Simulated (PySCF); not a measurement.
Several orderings of computed values.

Species are written as SMILES; each is one conformer at its optimised geometry, gas phase, non-relativistic unless stated; the electronic structure was computed with PySCF and density fitting.

Dipoles, sizes and rotational constants follow the conformer. The torsions of the flexible species, by atom-mapped SMILES:
- `[CH2:1]=[CH:2]/[CH:3]=[N:4]\[C:5](=[CH2:6])[C:7]#[N:8]`: C1–C2–C3–N4 -179°, C3–N4–C5–C6 153°
- `[CH:1]#[C:2][C@:3]([CH3:4])([C:5]#[N:6])[N:7]=[CH2:8]`: C2–C3–N7–C8 119°
- `[CH2:1]=[N:2][c:3]1[cH:4][cH:5][cH:6][cH:7][n:8]1`: C1–N2–C3–C4 -168°
- `[N:1]#[C:2][CH2:3]/[CH:4]=[CH:5]/[CH2:6][C:7]#[N:8]`: C2–C3–C4–C5 -119°, C4–C5–C6–C7 120°
- `[CH2:1]=[CH:2][c:3]1[cH:4][n:5][se:6][n:7]1`: C1–C2–C3–C4 180°

The conformers of `CC(=O)[C@@H]1COCC[SiH2]1` aren't listed.

Question: Rank by lowest triplet excitation (Tamm–Dancoff), highest first (TDA CAM-B3LYP/def2-SVPD at PBE0-D3(BJ)/def2-SVP geometries).
A. `C#CC(C)=S`
B. `N=C=O`
C. `c1ccsc1`
D. `CC(=O)[C@@H]1COCC[SiH2]1`

Answer: B (6.18 eV), D (3.99 eV), C (3.78 eV), A (1.71 eV).

Question: Rank by HOMO–LUMO gap, highest first (PBE0/def2-SVPD at PBE0-D3(BJ)/def2-SVP geometries).
A. `C#[C][AlH2-][NH3+]`
B. `C=C/C=N\C(=C)C#N`
C. `C=Nc1ccccn1`
D. `N#CC/C=C/CC#N`
E. `C=N[C@@](C#C)(C)C#N`

Answer: D (7.58 eV), E (7.12 eV), A (6.66 eV), C (5.56 eV), B (4.89 eV).

By how much do the two ends of that ranking differ?

By 2.69 eV, between `N#CC/C=C/CC#N` and `C=C/C=N\C(=C)C#N`.

Question: Rank by static isotropic polarisability, highest first (PBE0/def2-SVPD at PBE0-D3(BJ)/def2-SVP geometries).
A. `C(#N)C/C=C/CC#N`
B. `C=Cc1cn[se]n1`
C. `C=C/C=N\C(=C)C#N`
D. `C=NC1=CC=CC=N1`
E. `C#[C][AlH2-][NH3+]`

Answer: C (94.3 au), B (88.6 au), D (86.0 au), A (79.4 au), E (63.6 au).

Give the two extremes of that set as polarisability volumes in Å³.

`C#[C][AlH2-][NH3+]`: 9.42 Å³; `C=C/C=N\C(=C)C#N`: 13.97 Å³.

Question: Rank by electronic spatial extent ⟨r²⟩ about the centre of nuclear charge, lowest first (PBE0/def2-SVPD at PBE0-D3(BJ)/def2-SVP geometries).
A. `C=C/C=N\C(=C)C#N`
B. `N#CC/C=C/CC#N`
C. `C=Cc1cn[se]n1`
D. `c1cnc(N=C)cc1`

Answer: D (888 bohr²), A (1060 bohr²), C (1086 bohr²), B (1573 bohr²).

Give the two extremes of that set in Å².

`C=Nc1ccccn1`: 249 Å²; `N#CC/C=C/CC#N`: 441 Å².

Question: Rank by smallest rotational constant, highest first (PBE0-D3(BJ)/def2-SVP).
A. `N#CC/C=C/CC#N`
B. `C#C[C@](C)(C#N)N=C`
C. `C#CC(C)=S`
D. `CC#[N+][AlH3-]`
E. `[GeH3][Se][GeH3]`
F. `C=Cc1cn[se]n1`
G. `C#[C][AlH2-][NH3+]`

Answer: G (2.591 GHz), C (2.131 GHz), D (1.976 GHz), B (1.597 GHz), F (0.977 GHz), E (0.815 GHz), A (0.657 GHz).

Give the two extremes of that set in cm⁻¹.

`N#CC/C=C/CC#N`: 0.0219 cm⁻¹; `C#[C][AlH2-][NH3+]`: 0.0864 cm⁻¹.

Question: Rank by dipole moment, highest first (PBE0/def2-SVPD at PBE0-D3(BJ)/def2-SVP geometries).
A. `[C](#C)[AlH2-][NH3+]`
B. `n1[se]nc(c1)C=C`
C. `C=Nc1ccccn1`
D. `C(#N)C/C=C/CC#N`
E. `C[C@@](C#C)(C#N)N=C`
F. `C=C/C=N\C(=C)C#N`

Answer: A (5.31 D), F (2.84 D), E (2.23 D), C (1.49 D), B (1.32 D), D (0.00 D).

Wall-clock times: TDDFT CAM-B3LYP/def2-SVPD (4 runs, 4 to 21 atoms), 9.4 s to 6.3 min each; PBE0-D3(BJ)/def2-SVP geometry optimisation (7 runs, 9 to 14 atoms), 9.3 s to 4.8 min each; TDDFT PBE0/def2-SVPD (6 runs, 10 to 14 atoms), 35 s to 7.6 min each. They ran on one thread of Arm Neoverse V1 or Intel Xeon 6975P-C (where recorded). Each time covers all that its run computed. Some hosts were shared, so the times are rough.
